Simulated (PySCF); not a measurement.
# [BH4]− (borohydride): CCSDT/STO-3G

What is the energy change on altering one bond length of [BH4]− (borohydride) at CCSDT/STO-3G? Input form: a Python script.

The results are computed with PySCF 2.14.0.

10 further runs of the same task are left out: 1 that didn't finish, 9 set aside as unsound or not needed.

## Step 1: Starting point

[BH4]−: 5 atoms, total charge -1, spin state singlet. As SMILES, `[BH4-]`. The shape is that of a GFN2-xTB optimisation.

Bond lengths: B1–H2 1.228 Å, B1–H3 1.229 Å, B1–H4 1.229 Å, B1–H5 1.229 Å. Angles: H2–B1–H3 109.5°, H2–B1–H4 109.5°, H2–B1–H5 109.5°, H3–B1–H4 109.5°, H3–B1–H5 109.4°, H4–B1–H5 109.5°.

## Step 2: A single-point energy at CCSDT/STO-3G

File input.xyz:

```xyz
5

B      0.000100     0.000170    -0.000110
H      0.683660     0.997010     0.217690
H      0.726340    -0.988490    -0.067070
H     -0.600410     0.139700    -1.063360
H     -0.809690    -0.148380     0.912850
```

File run.py:

```python
from pyscf import gto, scf, cc

mol = gto.M(
    atom='input.xyz',
    max_memory=1860,
    charge=-1,
    basis='sto-3g',
    spin=0,
    verbose=3,
)

hf = scf.RHF(mol)
hf.conv_tol = 1e-10
hf.kernel()
if not hf.converged:
    hf = hf.newton().run(hf.mo_coeff, hf.mo_occ)

mycc = cc.CCSDT(hf, frozen=1)
mycc.kernel()
e_tot = mycc.e_tot
print('E(%s) = %.9f' % ('CCSDT', e_tot))
```

Command:

```console
OMP_NUM_THREADS=1 python run.py
```

The log of the run:

```text
converged SCF energy = -26.5475143503682
_make_eris_incore_RCCSDT

WARN: A large `blksize` is being used, which may cause large memory consumption
      for storing contraction intermediates. If memory is sufficient, consider using
      `pyscf.cc.rccsdt_highm.RCCSDT` instead.

WARN: A large `blksize_oovv` is being used, which may cause large memory consumption
      for storing contraction intermediates. If memory is sufficient, consider using
      `pyscf.cc.rccsdt_highm.RCCSDT` instead.

WARN: A large `blksize_oooo` is being used, which may cause large memory consumption
      for storing contraction intermediates. If memory is sufficient, consider using
      `pyscf.cc.rccsdt_highm.RCCSDT` instead.

RCCSDT converged
E(RCCSDT) = -26.61581301329122   E_corr = -0.06829866292302518
E_corr(same-spin) = -0.000716055749730374
E_corr(oppo-spin) = -0.0675826071732948
E(CCSDT) = -26.615813013
```

Run time: 0.72 s. Hardware: 1 thread of Arm Neoverse V1, shared host; peak memory 0.1 GiB.

## Step 3: The distorted shape at the same level

File run.py:

```python
from pyscf import gto, cc

mol = gto.Mole()
mol.atom = '''
B       -0.546753      -0.797309      -0.174352
H        0.683660       0.997010       0.217690
H        0.179487      -1.785969      -0.241312
H       -1.147263      -0.657779      -1.237602
H       -1.356543      -0.945859       0.738608
'''
mol.verbose = 3
mol.charge = -1
mol.max_memory = 1860
mol.basis = 'sto-3g'
mol.build()

myscf = mol.RHF()
myscf.conv_tol = 1e-10
myscf.kernel()
if not myscf.converged:
    myscf = myscf.newton().run(myscf.mo_coeff, myscf.mo_occ)

mycc = cc.CCSDT(myscf, frozen=1)
mycc.kernel()
energy = mycc.e_tot
print('Final energy', energy)
```

Command:

```console
OMP_NUM_THREADS=1 python run.py
```

The log of the run:

```text
converged SCF energy = -26.3611284210237
_make_eris_incore_RCCSDT

WARN: A large `blksize` is being used, which may cause large memory consumption
      for storing contraction intermediates. If memory is sufficient, consider using
      `pyscf.cc.rccsdt_highm.RCCSDT` instead.

WARN: A large `blksize_oovv` is being used, which may cause large memory consumption
      for storing contraction intermediates. If memory is sufficient, consider using
      `pyscf.cc.rccsdt_highm.RCCSDT` instead.

WARN: A large `blksize_oooo` is being used, which may cause large memory consumption
      for storing contraction intermediates. If memory is sufficient, consider using
      `pyscf.cc.rccsdt_highm.RCCSDT` instead.

RCCSDT converged
E(RCCSDT) = -26.46768615506128   E_corr = -0.1065577340375438
E_corr(same-spin) = -0.00133502871825084
E_corr(oppo-spin) = -0.105222705319293
Final energy -26.46768615506128
```

Run time: 0.82 s. Hardware: 1 thread of Arm Neoverse V1, shared host; peak memory 0.12 GiB.

## Step 4: Outcome

At CCSDT/STO-3G, 1 core orbital frozen:

| quantity | value |
| --- | --- |
| first shape: total energy | -26.61581 Eh |
| first shape: HOMO energy (Hartree–Fock orbitals) | -2.19 eV |
| first shape: LUMO energy (Hartree–Fock orbitals) | 28.60 eV |
| first shape: HOMO–LUMO gap (to an unbound level, set by the basis) | 30.79 eV |
| first shape: correlation energy (1 core orbital frozen) | -68.3 mEh |
| first shape: T1 diagnostic | 0.004 |
| distorted shape: total energy | -26.46769 Eh |
| distorted shape: HOMO energy (Hartree–Fock orbitals) | 1.91 eV |
| distorted shape: LUMO energy (Hartree–Fock orbitals) | 15.57 eV |
| distorted shape: HOMO–LUMO gap (to an unbound level, set by the basis) | 13.67 eV |
| distorted shape: correlation energy (1 core orbital frozen) | -106.6 mEh |
| distorted shape: T1 diagnostic | 0.042 |
| energy change with the B1–H2 bond stretched from 1.228 to 2.211 Å | 4.031 eV |

With the B1–H2 bond stretched from 1.228 to 2.211 Å the energy rises by 4.03 eV (93 kcal/mol). The first shape isn't relaxed at this level, so the change isn't measured from a minimum. The minimal basis adds a large error of its own. The T1 diagnostic (distorted shape) of 0.042 is above the customary mark for such species, so a single reference may not serve. The HOMO (distorted shape) lies at positive energy, 1.91 eV: the electron is unbound at this level or held by a compact basis; values depend on the basis.
